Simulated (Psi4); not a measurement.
# OMP2/def2-SVPD (density fitting for correlation) run of S2F2 (Thio-thionyl fluoride)

What is the vertical ionisation energy of S2F2 (Thio-thionyl fluoride) at OMP2/def2-SVPD (density fitting for correlation)? 

The results are computed with Psi4 1.11.

1 further run of the same task is left out (set aside as unsound or not needed).

### 1 The structure to begin with

S2F2 has 4 atoms, charge 0, and is taken as a singlet. SMILES: `FS(F)=S`. Geometry: relaxed at PBE0-D4/def2-TZVP.

Bond lengths: F1–S2 1.606 Å, S2–F3 1.606 Å, S2–S4 1.859 Å. Angles: F1–S2–F3 92.0°, F1–S2–S4 107.9°, F3–S2–S4 107.9°.

### 2 A single-point energy at OMP2/def2-SVPD (density fitting for correlation)

The input, run.py:

```python
import psi4

psi4.set_memory(2200000000)
psi4.set_num_threads(1)
psi4.core.set_output_file('psi4.out', False)

mol = psi4.geometry("""
F      1.38881642     0.63644086     2.26587611
S     -0.90875040    -0.17020763     0.45491377
F      0.59235355    -2.61243298    -0.54082072
S     -1.07243847     2.14618086    -2.17996916
units au
symmetry c1
no_reorient
no_com
""")

psi4.set_options({
    'basis': 'def2-SVPD',
    'puream': True,
    'e_convergence': 1e-09,
    'd_convergence': 1e-08,
    'scf_type': 'pk',
    'num_frozen_docc': 12,
})

E, wfn = psi4.energy('omp2', return_wfn=True)
print(f'total energy {E:.8f} hartree = {E * 27.211386:.5f} eV')
```

Launch:

```bash
$ python run.py
```

psi4.out:

```text
[...]
  Running in c1 symmetry.
[...]
  Nuclear repulsion =  240.671041810069113
[...]
  Multiplicity = 1
[...]
  Nalpha       = 25
  Nbeta        = 25
[...]
    Number of basis functions: 100
[...]
   @RHF iter   1:  -993.34784056203875    4.57197e-02   4.83949e-03 ADIIS/DIIS
[...]
   @RHF iter  13:  -993.45877511214303   -5.45697e-12   3.60068e-09 DIIS
[...]
    Orbital Energies [Eh]
    ---------------------
    Doubly Occupied:
       1A    -92.206863     2A    -91.952758     3A    -26.365677
       4A    -26.365671     5A     -9.214038     6A     -8.989646
       7A     -6.900822     8A     -6.900722     9A     -6.896985
      10A     -6.678052    11A     -6.673646    12A     -6.672962
      13A     -1.681290    14A     -1.624158    15A     -1.147859
      16A     -0.920406    17A     -0.804508    18A     -0.783998
      19A     -0.756050    20A     -0.720890    21A     -0.685622
      22A     -0.658047    23A     -0.527073    24A     -0.426680
      25A     -0.402655
[...]
  @RHF Final Energy:  -993.45877511214303
   => Energetics <=
    Nuclear Repulsion Energy =            240.6710418100691129
    One-Electron Energy =               -1854.3454740630604647
    Two-Electron Energy =                 620.2156571408484069
    Total Energy =                       -993.4587751121430301
[...]
 Multipole Moments:
 ------------------------------------------------------------------------------------
     Multipole            Electronic (a.u.)      Nuclear  (a.u.)        Total (a.u.)
 ------------------------------------------------------------------------------------
 L = 1.  Multiply by 2.5417464519 to convert [e a0] to [Debye]
 Dipole X            :         13.4094655          -13.8684922           -0.4590267
 Dipole Y            :        -13.9034998           13.8316426           -0.0718572
 Dipole Z            :         12.2888746          -12.0753877            0.2134869
 Magnitude           :                                                    0.5113176
[...]
	Warning: cc_lambda option is changed to TRUE
	For this residual convergence, default PCG convergence is:     1.00e-07
[...]
	DF-MP2 Total Energy (a.u.)         :  -994.14493327285470
[...]
	DF-MP2 Total Energy (a.u.)         :  -994.16399402536774
[...]
	DF-OMP2 Total Energy (a.u.)        :  -994.16399402540060
[...]
```

Standard output:

```text
total energy -994.16399403 hartree = -27052.58019 eV
```

Wall time 36 s (1 thread of Intel Xeon Platinum 8259CL at 2.50GHz (Skylake/Cascade Lake), shared host); peak memory 0.37 GiB.

### 3 The doublet cation at the same level

The input, input.json:

```json
{
  "schema_name": "qcschema_input",
  "schema_version": 1,
  "molecule": {
    "schema_name": "qcschema_molecule",
    "schema_version": 2,
    "symbols": ["F", "S", "F", "S"],
    "geometry": [1.38881642, 0.63644086, 2.26587611, -0.9087504, -0.17020763, 0.45491377, 0.59235355, -2.61243298, -0.54082072, -1.07243847, 2.14618086, -2.17996916],
    "molecular_charge": 1,
    "molecular_multiplicity": 2,
    "fix_symmetry": "c1"
  },
  "driver": "energy",
  "model": {
    "method": "omp2",
    "basis": "def2-SVPD"
  },
  "keywords": {
    "reference": "uhf",
    "puream": true,
    "e_convergence": 1e-09,
    "d_convergence": 1e-08,
    "scf_type": "pk",
    "num_frozen_docc": 12,
    "maxiter": 100
  }
}
```

Launch:

```bash
$ psi4 --qcschema input.json -n 1 --memory 2200MB
```

stdout:

```text
[...]
  Running in c1 symmetry.
[...]
  Nuclear repulsion =  240.671041810069113
[...]
  Multiplicity = 2
[...]
  Nalpha       = 25
  Nbeta        = 24
[...]
    Number of basis functions: 100
[...]
   @UHF iter   1:  -992.89483852525166    4.98722e-01   5.72929e-03 ADIIS/DIIS
[...]
   @UHF iter  20:  -993.10538865093963   -8.29914e-12   5.60809e-09 DIIS
[...]
   @S^2 Observed:                7.710229325E-01
[...]
    Orbital Energies [Eh]
    ---------------------
    Alpha Occupied:
       1A    -92.469451     2A    -92.292137     3A    -26.612124
       4A    -26.612120     5A     -9.478313     6A     -9.327544
       7A     -7.165318     8A     -7.163667     9A     -7.161061
      10A     -7.026635    11A     -7.010695    12A     -7.006752
      13A     -1.921129    14A     -1.861583    15A     -1.447974
      16A     -1.196960    17A     -1.038326    18A     -1.024171
      19A     -1.005331    20A     -0.955703    21A     -0.927799
      22A     -0.918314    23A     -0.810685    24A     -0.745938
      25A     -0.727908
    Alpha Virtual:
[...]
  @UHF Final Energy:  -993.10538865093963
   => Energetics <=
    Nuclear Repulsion Energy =            240.6710418100691129
    One-Electron Energy =               -1840.7897179389683515
    Two-Electron Energy =                 607.0132874779596932
    Total Energy =                       -993.1053886509396307
  UHF NO Occupations:
  HONO-2 :   23  A 1.9956641
  HONO-1 :   24  A 1.9950032
[...]
 Multipole Moments:
 ------------------------------------------------------------------------------------
     Multipole            Electronic (a.u.)      Nuclear  (a.u.)        Total (a.u.)
 ------------------------------------------------------------------------------------
 L = 1.  Multiply by 2.5417464519 to convert [e a0] to [Debye]
 Dipole X            :          0.3318315           -1.2613671           -0.9295356
 Dipole Y            :         -0.5096916            1.2580585            0.7483669
 Dipole Z            :          0.4958522           -1.0982994           -0.6024472
 Magnitude           :                                                    1.3367992
[...]
	Warning: cc_lambda option is changed to TRUE
	For this residual convergence, default PCG convergence is:     1.00e-07
[...]
	DF-SCS-MP2 Total Energy (a.u.)     :  -993.72835557856240
	DF-SOS-MP2 Total Energy (a.u.)     :  -993.71600115071487
[...]
	DF-SCS-OMP2 Total Energy (a.u.)    :  -993.74359687087383
	DF-SOS-OMP2 Total Energy (a.u.)    :  -993.67848456038450
	DF-SCS(N)-OMP2 Total Energy (a.u.) :  -993.42128492492691
[...]
	DF-OMP2 Total Energy (a.u.)        :  -993.77365605255761
[...]
```

The result, in JSON:

```text
{
 "driver": "energy",
 "model": {
  "method": "omp2",
  "basis": "def2-SVPD"
 },
 "success": true,
 "return_result": -993.7736560525576,
 "properties": {
  "calcinfo_nbasis": 100,
  "calcinfo_nmo": 100,
  "calcinfo_nalpha": 25,
  "calcinfo_nbeta": 24,
  "calcinfo_natom": 4,
  "nuclear_repulsion_energy": 240.6710418100691,
  "return_energy": -993.7736560525576,
  "scf_one_electron_energy": -1840.7897179389684,
  "scf_two_electron_energy": 607.0132874779597,
  "scf_dipole_moment": [-0.929535647293594, 0.7483669098818843, -0.6024472258477849],
  "scf_total_energy": -993.1053886509396,
  "scf_iterations": 20,
  "mp2_same_spin_correlation_energy": -0.1779738604136557,
  "mp2_opposite_spin_correlation_energy": -0.4697019229040446,
  "mp2_singles_energy": 0.0,
  "mp2_doubles_energy": -0.6476757833177003,
  "mp2_correlation_energy": -0.6476757833177089,
  "mp2_total_energy": -993.7530644342573
 }
}
```

Run time: 92 s. Hardware: 1 thread of Intel Xeon Platinum 8259CL at 2.50GHz (Skylake/Cascade Lake), shared host; peak memory 0.38 GiB.

### 4 Results

At OMP2/def2-SVPD (density fitting for correlation), 12 core orbitals frozen:

| quantity | value |
| --- | --- |
| singlet S2F2: total energy | -994.16399 Eh |
| singlet S2F2: HOMO energy (Hartree–Fock orbitals) | -10.96 eV |
| singlet S2F2: LUMO energy (Hartree–Fock orbitals) | 1.14 eV |
| singlet S2F2: HOMO–LUMO gap (Hartree–Fock orbitals) | 12.09 eV |
| singlet S2F2: correlation energy (12 core orbitals frozen) | -705.2 mEh |
| doublet cation: total energy | -993.77366 Eh |
| doublet cation: HOMO energy (Hartree–Fock orbitals) (highest over α and β) | -19.11 eV |
| doublet cation: LUMO energy (Hartree–Fock orbitals) (lowest over α and β) | -8.46 eV |
| doublet cation: correlation energy (12 core orbitals frozen) | -668.3 mEh |
| doublet cation: ⟨S²⟩ of the reference determinant | 0.771 |
| vertical ionisation energy (to the doublet cation) | 10.622 eV |

What this shows: The vertical ionisation energy comes to 10.62 eV (1025 kJ/mol).
